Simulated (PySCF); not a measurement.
# How does the HOMO energy change from PBE0/pcSseg-2 to wB97X-D/pcSseg-2?

PySCF (NMR shieldings with GIAOs, density fitting), isolated neutral molecules in closed-shell states, PBE0-D3(BJ)/def2-TZVP geometries kept fixed through all settings. PBE0: 25 % exact exchange; wB97X-D: range-separated exact exchange.

HOMO energy (eV):

```tsv
molecule	PBE0/pcSseg-2	wB97X-D/pcSseg-2
C=CCC#N	-8.31	-10.18
[C-]#[N+]C1CC1	-8.47	-10.31
[C-]#[N+]CC=C	-8.29	-10.16
c1cc[nH]c1	-6.15	-7.94
N#CC1CC1	-8.57	-10.41
C/C=C/C#N	-7.98	-9.77
C=CCl	-7.61	-9.45
NCC(F)(F)F	-7.66	-9.59
C/C=C\C#N	-7.99	-9.78
CN=[PH3]	-6.30	?
```

Q: Predict the missing value of `CN=[PH3]` from the other molecules.

A: The functional change moves the other 9 molecules by -1.84 eV on average (standard deviation 0.05), which puts `CN=[PH3]` at -6.30 − 1.84 = -8.14 eV. A straight line through the pairs, y = 1.019x − 1.69, gives -8.11 eV. The run gave -8.13 eV: the mean change misses by 0.01, the line by 0.02 eV.

Q: Which of the two rules would one have trusted beforehand?

A: Leaving out each listed molecule in turn and predicting it from the rest, the mean change misses by 0.037 eV on average and the line by 0.045; so the mean change, and for `CN=[PH3]` it was the closer one.

Q: Is the change the same for all, and does it alter the order of the molecules?

A: Among the 9 molecules with both values given it runs from -1.93 eV for `NCC(F)(F)F` to -1.79 eV for `C/C=C/C#N`; `CN=[PH3]` moves by -1.83 eV, inside this range. The change is of one sign for all of them. No pair among the 9 changes order.

Neither level serves as a reference here, and other classes of molecule may behave otherwise.

Wall-clock times with 6 to 10 atoms in the input: PBE0/pcSseg-2 NMR shielding (10 runs), 12 to 50 s each; wB97X-D/pcSseg-2 NMR shielding (10 runs), 12 to 62 s each. They ran on 1 to 2 threads of various AMD EPYC, Arm Neoverse and Intel Xeon processors. This isn't a like-for-like benchmark. The hosts were shared with other jobs.
